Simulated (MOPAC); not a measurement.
MOPAC input (AM1):

```
AM1 FORCE THERMO(298,298) PRECISE LET GEO-OK AUX(PRECISION=9) THREADS=1
N2

N     0.00000000 1    0.00000000 1   -0.55282668 1
N     0.00000000 1   -0.00000000 1    0.55282668 1
```

From the last part of the output:

```
     N    2  31.046955  31.046955

          HEAT OF FORMATION =      11.148240 KCALS/MOLE

          ZERO POINT ENERGY       3.921 KCAL/MOL

           NORMAL COORDINATE ANALYSIS (Total motion = 1 Angstrom)

   Root No.       1

                 1 Sig

                2743.0

           1    0.5000
           2   -0.0000
           3   -0.0000
           4   -0.5000
           5    0.0000
           6    0.0000

           MASS-WEIGHTED COORDINATE ANALYSIS (NORMAL COORDINATES)

   Root No.       1

                 1 Sig

                2743.0

           1    0.7071
           2   -0.0000
           3   -0.0000
           4   -0.7071
           5    0.0000
           6    0.0000

          DESCRIPTION OF VIBRATIONS

 VIBRATION          1    1Sig        ATOM PAIR     ENERGY CONTRIBUTION    RADIAL
 FREQUENCY          2743.04         N 1 -- N 2        +100.0% (100.0%)    100.0%
 TRANSITION DIPOLE   0.0000
 TRAVEL (Ang.)       0.0592
 REDUCED MASS        7.0034
 EFFECTIVE MASS     14.0067
 FORCE CONSTANT     31.0470

      SYMMETRY NUMBER FOR POINT-GROUP D*h =  2

          SYSTEM IS A GROUND STATE

 N2

          MOLECULE IS LINEAR

          THERE ARE  1 GENUINE VIBRATIONS IN THIS SYSTEM
          THIS THERMODYNAMICS CALCULATION IS LIMITED TO
          MOLECULES WHICH HAVE NO INTERNAL ROTATIONS

                    CALCULATED THERMODYNAMIC PROPERTIES
                                          *
   TEMP. (K)   PARTITION FUNCTION   H.O.F.    ENTHALPY  HEAT CAPACITY ENTROPY
                                   KCAL/MOL   CAL/MOLE    CAL/K/MOL  CAL/K/MOL

 298.00  VIB.     0.1000D+01                     0.0139     0.0006     0.0001
         ROT.     0.5259D+02                   592.1869     1.9872     9.8617
         INT.     0.5259D+02                   592.2008     1.9878     9.8618
         TRA.     0.1433D+27                  1480.4672     4.9680    35.9227
         TOT.                       11.148    2072.6679     6.9558    45.7845

   *: NOTE: HEATS OF FORMATION ARE RELATIVE TO THE
            ELEMENTS IN THEIR STANDARD STATE AT 298K
              (=  Standard Enthalpy of Formation).

            Hvib:  Zero-point energy is not included.
                   frequencies of less than zero cm-1 are not included.
            Hrot = (3/2)RT
            Htra = (3/2)RT + pV = (5/2)RT

            Heat capacity is Cp, not Cv

          For more information, see: HTTP://OpenMOPAC.net/Manual/thermochemistry.html

           FORCE CONSTANT IN CARTESIAN COORDINATES (Millidynes/A)

    ATOM   CHEMICAL       X               Y               Z
   NUMBER   SYMBOL  FORCE CONSTANT  FORCE CONSTANT  FORCE CONSTANT

      1       N       31.046955        0.002247        0.002247
      2       N       31.046955        0.002247        0.002247

 **********************
 *                    *
 * JOB ENDED NORMALLY *
 *                    *
 **********************

 == MOPAC DONE ==
```
